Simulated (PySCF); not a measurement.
Species: 2-methylaziridine, C3H7N.
SMILES: `C[C@@H]1CN1`

Level of theory: EOM-IP-CCSD/aug-cc-pVDZ in PySCF, restricted Hartree–Fock reference, 4 core orbitals frozen, non-relativistic, gas phase, PBE0-D3(BJ)/def2-SVP geometry.

Hartree–Fock orbital energies give these Koopmans values (eV): HOMO 10.38, HOMO-1 12.60, HOMO-2 12.79, HOMO-3 13.82, HOMO-4 14.91, HOMO-5 15.62, HOMO-6 17.68, HOMO-7 18.12.

Task: What vertical ionisation energies does EOM-IP-CCSD give?

Result: 
| leading hole (HF orbital) | Koopmans (eV) | EOM-IP-CCSD (eV) | change (eV) | one-hole share |
| --- | --- | --- | --- | --- |
| HOMO | 10.38 | 9.29 | -1.09 | 0.95 |
| HOMO-1 | 12.60 | 11.56 | -1.04 | 0.96 |
| HOMO-2 | 12.79 | 11.89 | -0.90 | 0.96 |
| HOMO-3 | 13.82 | 12.82 | -1.00 | 0.96 |
| HOMO-4 | 14.91 | 13.99 | -0.92 | 0.96 |
| HOMO-5 | 15.62 | 14.67 | -0.95 | 0.95 |
| HOMO-6 | 17.68 | 16.30 | -1.38 | 0.94 |
| HOMO-7 | 18.12 | 16.54 | -1.58 | 0.94 |

Task: Does the order of the lines follow the orbital energies?

Result: Yes, no two lines change places. The corrections run from -1.58 to -0.90 eV, with a mean of -1.11 eV over the 8 lines; no line lies above its Koopmans value.

Task: At what kinetic energies would He II light (40.81 eV) eject these electrons?

Result: 31.52 eV (HOMO), 29.25 eV (HOMO-1), 28.92 eV (HOMO-2), 27.99 eV (HOMO-3), 26.82 eV (HOMO-4), 26.14 eV (HOMO-5), 24.51 eV (HOMO-6), 24.27 eV (HOMO-7).

Task: What total energy has the lowest final state, and which wavelength reaches it?

Result: E(CCSD) + ionisation energy = -172.76279 + 0.34143 = -172.42136 Eh, at the geometry of the initial state. The threshold wavelength is 1239.84 eV nm/9.29 eV = 133.5 nm.

One root was sought for each valence orbital with −ε under 21 eV, eight at most, so deeper holes and satellites are missing; no vibrational structure.

Hardware: x86-64 server, one thread, shared host. Cost: 1.9 min of wall time.
